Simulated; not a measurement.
The gradient vanishes at this geometry of OH2.

```xyz
3

O      0.0000     0.0000     0.0000
H      0.0000     0.0000     0.9363
H      0.0000     0.0000    -0.9363
```
Charge 0, spin multiplicity 1.

Problem. A frequency calculation with frozen-core MP2/def2-TZVP, restricted follows. What does it show?

Solution. Saddle of order 2, 1680i, 1680i cm⁻¹. Modes (cm⁻¹): 1680i, 1680i, 4057, 4446. The lowest imaginary mode moves mainly H2, H3. Stepping along it and relaxing lowers the energy by 131.6 kJ/mol: the bonds are kept, in a shape that is bent, 105° (that point against this one: sorted bond angles differing by up to 75°), and the point group is then C2v (minimum).
